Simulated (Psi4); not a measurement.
# H3O+ (oxonium): PBE/cc-pVDZ (sweep point 8)

Aim: the vertical ionisation energy of H3O+ (oxonium) at PBE/cc-pVDZ (sweep point 8), from 2 runs. 

Program for the calculation: Psi4 1.11.

### 1 The system as given

The species is H3O+ (4 atoms), meant as a singlet with charge +1. SMILES: `[OH3+]`. The coordinates come from a GFN2-xTB relaxation.

Bond lengths: O1–H2 0.983 Å, O1–H3 0.983 Å, O1–H4 0.984 Å. Angles: H2–O1–H3 112.0°, H2–O1–H4 112.0°, H3–O1–H4 112.0°.

### 2 A single-point energy at PBE/cc-pVDZ (sweep point 8)

Input file h3o.py:

```python
import psi4

psi4.set_memory(1600000000)
psi4.set_num_threads(1)
psi4.set_output_file('psi4.out', False)

geom = psi4.geometry("""
1 1
O      0.37048081    -0.11531109    -0.10752542
H      0.40483603     1.73748979     0.03112379
H     -0.78123168    -0.69281139    -1.44692550
H      0.00591484    -0.92936731     1.52334602
units bohr
symmetry c1
""")

psi4.set_options({
    'basis': 'cc-pVDZ',
    'puream': True,
    'scf_type': 'pk',
    'dft_radial_points': 99,
    'dft_spherical_points': 590,
})

e_tot = psi4.energy('pbe', molecule=geom)
print(f'pbe energy: {e_tot:.10f} Eh')
```

Started as:

```bash
$ python h3o.py
```

psi4.out:

```text
Psi4 1.11 release

   => Loading Basis Set <=

    Name: CC-PVDZ
    Role: ORBITAL
    Keyword: BASIS

         ---------------------------------------------------------
                                   SCF
                              RKS Reference
                        1 Threads,   1525 MiB Core
         ---------------------------------------------------------

  ==> Geometry <==

    Molecular point group: c1
    Full point group: C1

    Geometry (in Bohr), charge = 1, multiplicity = 1:

       Center              X                  Y                   Z               Mass
    ------------   -----------------  -----------------  -----------------  -----------------
         O            0.078530273036    -0.024442322348    -0.022793006337    15.994914619570
         H            0.112885493036     1.828358557652     0.115856203663     1.007825032230
         H           -1.073182216964    -0.601942622348    -1.362193086337     1.007825032230
         H           -0.286035696964    -0.838498542348     1.608078433663     1.007825032230

  Running in c1 symmetry.

  Rotational constants: A =     10.90795  B =     10.90756  C =      6.28897 [cm^-1]
  Rotational constants: A = 327011.96724  B = 327000.42043  C = 188538.67733 [MHz]
  Nuclear repulsion =   13.886771319558083

  Charge       = 1
  Multiplicity = 1
  Electrons    = 10
  Nalpha       = 5
  Nbeta        = 5

  ==> Algorithm <==

  SCF Algorithm Type is PK.
  DIIS enabled.
  MOM disabled.
  Fractional occupation disabled.
  Guess Type is SAD.
  Energy threshold   = 1.00e-06
  Density threshold  = 1.00e-06
  Integral threshold = 1.00e-12

  ==> Primary Basis <==

  Basis Set: CC-PVDZ
    Blend: CC-PVDZ
    Number of shells: 15
    Number of basis functions: 29
    Number of Cartesian functions: 30
    Spherical Harmonics?: true
    Max angular momentum: 2

  ==> DFT Potential <==

   => LibXC <=

    Version 7.1.2

   => Composite Functional: PBE <=

    PBE GGA Exchange-Correlation Functional

    Deriv               =              1
    GGA                 =           TRUE
    Meta                =          FALSE

    Exchange Hybrid     =          FALSE
    MP2 Hybrid          =          FALSE

   => Exchange Functionals <=

    1.0000     XC_GGA_X_PBE

   => Correlation Functionals <=

    1.0000     XC_GGA_C_PBE

   => LibXC Density Thresholds  <==

    XC_GGA_C_PBE:  1.00E-12
    XC_GGA_X_PBE:  1.00E-15

   => Molecular Quadrature <=

    Radial Scheme          =       TREUTLER
    Pruning Scheme         =           NONE
    Nuclear Scheme         =       TREUTLER

    Blocking Scheme        =         OCTREE
    BS radius alpha        =              1
    Pruning alpha          =              1
    Radial Points          =             99
    Spherical Points       =            590
    Total Points           =         225837
    Total Blocks           =           1693
    Max Points             =            256
    Max Functions          =             29
    Weights Tolerance      =       1.00E-15

  ==> Integral Setup <==

  Using in-core PK algorithm.
   Calculation information:
      Number of atoms:                   4
      Number of AO shells:              15
      Number of primitives:             37
      Number of atomic orbitals:        30
      Number of basis functions:        29

      Integral cutoff                 1.00e-12
      Number of threads:                 1

  Performing in-core PK
  Using 189660 doubles for integral storage.
  We computed 7260 shell quartets total.
  Whereas there are 7260 unique shell quartets.

  ==> DiskJK: Disk-Based J/K Matrices <==

    J tasked:                  Yes
    K tasked:                   No
    wK tasked:                  No
    Memory [MiB]:              953
    Schwarz Cutoff:          1E-12

  Cached 100.0% of DFT collocation blocks in 0.187 [GiB].

  Minimum eigenvalue in the overlap matrix is 2.9167151722E-02.
  Reciprocal condition number of the overlap matrix is 6.8326728104E-03.
    Using symmetric orthogonalization.

  ==> Pre-Iterations <==

  SCF Guess: Superposition of Atomic Densities via on-the-fly atomic UHF (no occupation information).

   -------------------------
    Irrep   Nso     Nmo
   -------------------------
     A         29      29
   -------------------------
    Total      29      29
   -------------------------

  ==> Iterations <==

                        Total Energy        Delta E     RMS |[F,P]|

   @RKS iter SAD:   -76.78154134108090   -7.67815e+01   0.00000e+00
   @RKS iter   1:   -76.54427135789034    2.37270e-01   1.62807e-02 DIIS/ADIIS
   @RKS iter   2:   -76.41572934804663    1.28542e-01   2.59514e-02 DIIS/ADIIS
   @RKS iter   3:   -76.61874528701969   -2.03016e-01   9.04636e-04 DIIS/ADIIS
   @RKS iter   4:   -76.61896099345506   -2.15706e-04   8.36385e-05 DIIS
   @RKS iter   5:   -76.61896293018370   -1.93673e-06   1.22940e-05 DIIS
   @RKS iter   6:   -76.61896297442391   -4.42402e-08   2.34966e-07 DIIS
  Energy and wave function converged.

  ==> Post-Iterations <==

   Electrons on quadrature grid:
      Ntotal   =    9.9999999888 ; deviation = -1.122e-08

    Orbital Energies [Eh]
    ---------------------

    Doubly Occupied:

       1A    -19.198981     2A     -1.358670     3A     -0.876836
       4A     -0.876735     5A     -0.677537

    Virtual:

       6A     -0.291152     7A     -0.195561     8A     -0.195457
       9A      0.166223    10A      0.166342    11A      0.224678
      12A      0.466775    13A      0.546910    14A      0.546940
      15A      0.736495    16A      0.736560    17A      1.011841
      18A      1.077099    19A      1.382251    20A      1.382277
      21A      1.453202    22A      1.660146    23A      1.660520
      24A      1.833016    25A      2.609210    26A      2.609238
      27A      2.882649    28A      3.134897    29A      3.134919

    Final Occupation by Irrep:
              A
    DOCC [     5 ]
    NA   [     5 ]
    NB   [     5 ]

  @RKS Final Energy:   -76.61896297442391

   => Energetics <=

    Nuclear Repulsion Energy =             13.8867713195580826
    One-Electron Energy =                -128.3832896281267324
    Two-Electron Energy =                  47.1994455035026661
    DFT Exchange-Correlation Energy =      -9.3218901693579141
    Empirical Dispersion Energy =           0.0000000000000000
    VV10 Nonlocal Energy =                  0.0000000000000000
    Total Energy =                        -76.6189629744239085

Computation Completed

Properties will be evaluated at   0.000000,   0.000000,   0.000000 [a0]

Properties computed using the SCF density matrix

 Multipole Moments:

 ------------------------------------------------------------------------------------
     Multipole            Electronic (a.u.)      Nuclear  (a.u.)        Total (a.u.)
 ------------------------------------------------------------------------------------

 L = 1.  Multiply by 2.5417464519 to convert [e a0] to [Debye]
 Dipole X            :          0.0152476           -0.6180902           -0.6028426
 Dipole Y            :         -0.0047560            0.1923788            0.1876228
 Dipole Z            :         -0.0044167            0.1793975            0.1749808
 Magnitude           :                                                    0.6551640

 ------------------------------------------------------------------------------------

	total time  =          3 seconds =       0.05 minutes
```

Standard output:

```text
pbe energy: -76.6189629744 Eh
```

It took 4.5 s on 1 thread of AMD EPYC 7B13 (Zen 3), shared host; peak memory 0.42 GiB.

### 3 Doublet [H3O]2+, same level

Input file calc.py:

```python
import psi4

psi4.set_memory(1600000000)
psi4.set_num_threads(1)
psi4.set_output_file('run.log', False)

geom = psi4.geometry("""
2 2
O      0.37048081    -0.11531109    -0.10752542
H      0.40483603     1.73748979     0.03112379
H     -0.78123168    -0.69281139    -1.44692550
H      0.00591484    -0.92936731     1.52334602
units bohr
symmetry c1
""")

options = {'basis': 'cc-pVDZ', 'reference': 'uks', 'puream': True, 'scf_type': 'pk', 'dft_radial_points': 99, 'dft_spherical_points': 590, 'maxiter': 150}
psi4.set_options(options)

e_tot = psi4.energy("PBE")
print('E =', round(e_tot, 9))
```

Started as:

```bash
$ python calc.py
```

run.log:

```text
[...]
  Running in c1 symmetry.
[...]
  Nuclear repulsion =   13.886771319558083
[...]
  Multiplicity = 2
[...]
  Nalpha       = 5
  Nbeta        = 4
[...]
    Number of basis functions: 29
[...]
   @UKS iter   1:   -75.69833164015358    1.08321e+00   4.78044e-03 ADIIS/DIIS
[...]
   @UKS iter   7:   -75.70881990492089   -4.99372e-09   2.47046e-07 DIIS
[...]
   @S^2 Observed:                7.520376605E-01
[...]
    Orbital Energies [Eh]
    ---------------------
    Alpha Occupied:
       1A    -19.803792     2A     -1.900021     3A     -1.378180
       4A     -1.378074     5A     -1.286487
    Alpha Virtual:
       6A     -0.639876     7A     -0.557694     8A     -0.557543
       9A     -0.179642    10A     -0.179595    11A     -0.128949
      12A     -0.018566    13A      0.154713    14A      0.154723
      15A      0.316893    16A      0.316970    17A      0.568475
      18A      0.696036    19A      0.992149    20A      0.992182
      21A      1.024581    22A      1.233212    23A      1.233564
      24A      1.403041    25A      2.085613    26A      2.085639
[...]
  @UKS Final Energy:   -75.70881990492089
   => Energetics <=
    Nuclear Repulsion Energy =             13.8867713195580826
    One-Electron Energy =                -122.7408468825392163
    Two-Electron Energy =                  42.0682754170802440
    DFT Exchange-Correlation Energy =      -8.9230197590199918
    Empirical Dispersion Energy =           0.0000000000000000
    VV10 Nonlocal Energy =                  0.0000000000000000
    Total Energy =                        -75.7088199049208868
[...]
 Multipole Moments:
 ------------------------------------------------------------------------------------
     Multipole            Electronic (a.u.)      Nuclear  (a.u.)        Total (a.u.)
 ------------------------------------------------------------------------------------
 L = 1.  Multiply by 2.5417464519 to convert [e a0] to [Debye]
 Dipole X            :          0.0535037           -0.6180902           -0.5645866
 Dipole Y            :         -0.0167980            0.1923788            0.1755809
 Dipole Z            :         -0.0154129            0.1793975            0.1639846
 Magnitude           :                                                    0.6135777
[...]
```

On the terminal:

```text
E = -75.708819905
```

Wall time 5.7 s (1 thread of AMD EPYC 7B13 (Zen 3), shared host); peak memory 0.42 GiB.

### 4 What came out

Level: PBE/cc-pVDZ (sweep point 8).

```
                                            quantity         value
                          singlet H3O+: total energy  -76.61896 Eh
                           singlet H3O+: HOMO energy     -18.44 eV
                           singlet H3O+: LUMO energy      -7.92 eV
                         singlet H3O+: HOMO–LUMO gap      10.51 eV
                       doublet [H3O]2+: total energy  -75.70882 Eh
 doublet [H3O]2+: HOMO energy (highest over α and β)     -35.01 eV
  doublet [H3O]2+: LUMO energy (lowest over α and β)     -30.81 eV
                               doublet [H3O]2+: ⟨S²⟩         0.752
vertical ionisation energy (to the doublet dication)     24.766 eV
```

**Reading.** Removing an electron at fixed nuclei costs 24.77 eV (571 kcal/mol). −ε(HOMO) before ionisation, 18.44 eV, is 6.33 eV below this ionisation energy.
